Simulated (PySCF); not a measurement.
**fluoroform: gas-phase deprotonation enthalpies at several levels**

Structure: `FC(F)F` (CHF3). Coordinates in Å; atoms count from 1 in this order:
```
F     1.0290   -0.6307   -0.5260
C     0.0093    0.0008    0.0499
F    -1.1204   -0.6123   -0.2966
F    -0.0275    1.2496   -0.4079
H     0.1267   -0.0019    1.1456
```

All levels share the PBE0-D3(BJ)/ma-def2-SVP structures and the PBE0-D3(BJ)/ma-def2-SVP thermal terms; only the single-point energies (PySCF) change. Values are gas-phase deprotonation enthalpies (298 K, kJ/mol).

```
                             level    C2  abs. error   time
                  LDA/ma-def2-TZVP  1553        32.3  8.1 s
          BLYP-D3(BJ)/ma-def2-TZVP  1553        32.2  8.9 s
           PBE-D3(BJ)/ma-def2-TZVP  1567        18.4  9.1 s
          BP86-D3(BJ)/ma-def2-TZVP  1568        17.2  8.7 s
ωB97M-D3(BJ)/ma-def2-TZVP (grid 3)  1569        16.5  9.5 s
         B3LYP-D3(BJ)/ma-def2-TZVP  1578         7.7  3.9 s
 TPSS-D3(BJ)/ma-def2-TZVP (grid 3)  1578         6.9   13 s
               PBE0-D3(BJ)/6-31+G*  1580         5.4  1.8 s
      M06-2X/ma-def2-TZVP (grid 3)  1581         4.1  8.9 s
           PBE0-D3(BJ)/aug-cc-pVDZ  1582         3.8  2.5 s
             PBE0-D3(BJ)/6-311+G**  1584         1.2  2.2 s
           PBE0-D3(BJ)/aug-pcseg-1  1586         0.3  2.4 s
           PBE0-D3(BJ)/ma-def2-SVP  1589         3.4  1.8 s
                HSE06/ma-def2-TZVP  1593         7.2   10 s
       PBE0-D3(BJ)/6-311++G(2d,2p)  1593         7.6  2.8 s
         M06/ma-def2-TZVP (grid 3)  1595         9.4  8.8 s
          PBE0-D3(BJ)/ma-def2-TZVP  1596        10.3      –
       PBE0-D3(BJ)/jun-cc-pV(T+d)Z  1596        10.4  4.7 s
           PBE0-D3(BJ)/aug-cc-pVTZ  1596        10.4  6.6 s
            PBE0-D3(BJ)/def2-TZVPD  1596        11.1  4.9 s
            BHandHLYP/ma-def2-TZVP  1601        15.5  3.4 s
                B97-2/ma-def2-TZVP  1602        16.9    4 s
                 OPBE/ma-def2-TZVP  1606        20.7  9.1 s
                 PBE0-D3(BJ)/6-31G  1608        22.3  1.1 s
               PBE0-D3(BJ)/pcseg-2  1608        22.8  3.4 s
             PBE0-D3(BJ)/def2-QZVP  1608        22.9  9.7 s
       M06-L/ma-def2-TZVP (grid 3)  1608        23.0   14 s
             PBE0-D3(BJ)/def2-TZVP  1616        30.5  3.2 s
            PBE0-D3(BJ)/def2-TZVPP  1617        31.4  3.4 s
               PBE0-D3(BJ)/pcseg-1  1624        38.9  1.4 s
               PBE0-D3(BJ)/cc-pVTZ  1637        51.6  3.4 s
            PBE0-D3(BJ)/def2-SV(P)  1662        77.1  1.4 s
               PBE0-D3(BJ)/cc-pVDZ  1666        80.2  1.5 s
              PBE0-D3(BJ)/def2-SVP  1668        82.8  1.4 s
                PBE0-D3(BJ)/6-31G*  1691       105.6  1.4 s
                        ATcT 1.112  1585
```

Times are wall times for all single points of a level on 1 thread of Arm Neoverse V1, a shared host; the dash marks the run that also made the structures. BLYP, BP86, HSE06, LDA, M06-L, OPBE, PBE, TPSS ran on a slower path of this set-up, which computes the density-fitting integrals anew in every SCF cycle while the other levels store them. So the times needn't show the usual order of cost, and those levels read slower than they are.

The spread: 138 kJ/mol, from 1553 to 1691.

Bases without diffuse functions serve anions poorly.
